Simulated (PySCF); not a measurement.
# singlet CH2O at 6 levels

Aim: a comparison of 6 runs (B3LYP/STO-3G, M06-2X/STO-3G, BCCD(T)/STO-3G, CCSDT(Q)/STO-3G, CISD/STO-3G, FCI/STO-3G) of singlet CH2O. Input form: a Python script.

Program for the calculation: PySCF 2.14.0.

13 further runs of the same task are left out: 3 that didn't finish, 10 set aside as unsound or not needed.

**1. The structure to begin with**

CH2O: 4 atoms, total charge 0, spin state singlet. SMILES of the parent species: `[CH2][O-]`. The shape is that of a GFN2-xTB optimisation. That shape belongs to the parent species and isn't relaxed for this state.

Bond lengths: C1–O2 1.311 Å, C1–H3 1.124 Å, C1–H4 1.124 Å. Angles: O2–C1–H3 118.5°, O2–C1–H4 118.5°, H3–C1–H4 110.3°.

**2. A single-point energy at B3LYP/STO-3G (run 1)**

Contents of job.py:

```python
from pyscf import gto, dft

system = gto.M(
    atom='''
C        0.036110      -0.032540      -0.180550
O        1.007360       0.694860       0.314680
H       -0.979250       0.436130      -0.296840
H       -0.064230      -1.098450       0.162710
''',
    basis='sto-3g',
    max_memory=1860,
    verbose=4,
    spin=0,
)

mf = dft.RKS(system, xc='b3lyp')
mf.grids.level = 5
mf.conv_tol = 1e-10
mf.kernel()
if not mf.converged:
    mf = mf.newton().run(mf.mo_coeff, mf.mo_occ)

etot = mf.e_tot
print(f'total energy: {etot:.8f} hartree')
```

Launch:

```
$ OMP_NUM_THREADS=1 python job.py
```

Output:

```text
PySCF version 2.14.0

[... 70 lines left out ...]
converged SCF energy = -112.937346969404
total energy: -112.93734697 hartree
```

It took 2.8 s on 1 thread of Arm Neoverse N1, shared host; peak memory 0.17 GiB.

**3. The energy at M06-2X/STO-3G (run 2)**

Contents of input.py:

```python
from pyscf import gto, dft

mol = gto.Mole()
mol.atom = '''
C      0.068238    -0.061492    -0.341190
O      1.903635     1.313095     0.594659
H     -1.850514     0.824166    -0.560946
H     -0.121377    -2.075770     0.307477
'''
mol.unit = 'bohr'
mol.max_memory = 1860
mol.verbose = 3
mol.basis = 'sto-3g'
mol.build()

calc0 = dft.RKS(mol, xc='m06-2x')
calc0.conv_tol = 1e-10
calc0.grids.level = 5
calc0.kernel()
if not calc0.converged:
    calc0 = calc0.newton().run(calc0.mo_coeff, calc0.mo_occ)

energy = calc0.e_tot
print(f'total energy: {energy:.8f} hartree')
```

Launch:

```
$ OMP_NUM_THREADS=1 python input.py
```

Output:

```text
converged SCF energy = -112.930354303574
total energy: -112.93035430 hartree
```

Wall time 3.3 s (1 thread of Arm Neoverse N1, shared host); peak memory 0.17 GiB.

Runs 3 to 5 aren't shown in full; the table further down has their settings and results.

**4. A single-point energy at FCI/STO-3G (run 6)**

Contents of run.py:

```python
from pyscf import gto, scf, mcscf
from pyscf import fci

mol = gto.M(
    atom=[
    ('C', (0.036110, -0.032540, -0.180550)),
    ('O', (1.007360, 0.694860, 0.314680)),
    ('H', (-0.979250, 0.436130, -0.296840)),
    ('H', (-0.064230, -1.098450, 0.162710)),
],
    max_memory=1860,
    verbose=3,
    charge=0,
    spin=0,
    basis='sto-3g',
)

mf = scf.RHF(mol)
mf.conv_tol = 1e-10
mf.kernel()
if not mf.converged:
    mf = mf.newton().run(mf.mo_coeff, mf.mo_occ)

cas = mcscf.CASCI(mf, mf.mo_coeff.shape[-1] - 2, (mol.nelec[0] - 2, mol.nelec[1] - 2))  # full CI above the frozen core
cas.fcisolver = fci.direct_spin0.FCI(mol)  # even spin states alone
cas.kernel()
print('<S^2> = %.4f' % cas.fcisolver.spin_square(cas.ci, cas.ncas, cas.nelecas)[0])
e_tot = cas.e_tot
print(f'total energy: {e_tot:.8f} hartree')
```

Launch:

```
$ OMP_NUM_THREADS=1 python run.py
```

Output:

```text
converged SCF energy = -112.32133441924
CASCI E = -112.489685921916  E(CI) = -38.8262414321721  S^2 = 0.0000000
<S^2> = 0.0000
total energy: -112.48968592 hartree
```

Run time: 1.6 s. Hardware: 1 thread of Arm Neoverse N1, shared host; peak memory 0.13 GiB.

**5. Overview of the runs**

| run | level | integration grid | frozen core orbitals | energy (Eh) | dipole moment (D) of the reference | HOMO energy (eV) | LUMO energy (eV) | wall time |
| --- | --- | --- | --- | --- | --- | --- | --- | --- |
| 1 | B3LYP/STO-3G | 5 | – | -112.937347 | 1.32 | -4.30 | 0.69 | 2.8 s |
| 2 | M06-2X/STO-3G | 5 | – | -112.930354 | 1.39 | -6.43 | 2.47 | 3.3 s |
| 3 | BCCD(T)/STO-3G | – | 2 | -112.488391 | – | – | – | 1.5 s |
| 4 | CCSDT(Q)/STO-3G | – | 2 | -112.489509 | 1.53 | -9.73 | 6.20 | 1.9 s |
| 5 | CISD/STO-3G | – | 2 | -112.476915 | 1.53 | -9.73 | 6.20 | 1.1 s |
| 6 | FCI/STO-3G | – | 2 | -112.489686 | 1.53 | -9.73 | 6.20 | 1.6 s |

**6. Results**

```
                                          quantity          value
                               run 6: total energy  -112.48969 Eh
       run 6: dipole moment (Hartree–Fock density)         1.53 D
        run 6: HOMO energy (Hartree–Fock orbitals)       -9.73 eV
        run 6: LUMO energy (Hartree–Fock orbitals)        6.20 eV
      run 6: HOMO–LUMO gap (Hartree–Fock orbitals)       15.93 eV
run 6: correlation energy (2 core orbitals frozen)     -168.4 mEh
```

Against full CI in this basis: BCCD(T) +1.3 mEh; CCSDT(Q) +0.2 mEh; CISD +12.8 mEh. Totals of different functionals can't be ranked against each other. In runs 1, 2, 3, 4, 5, 6 the basis is minimal, so the values are rough. All runs together took 12 s, the longest 3.3 s.
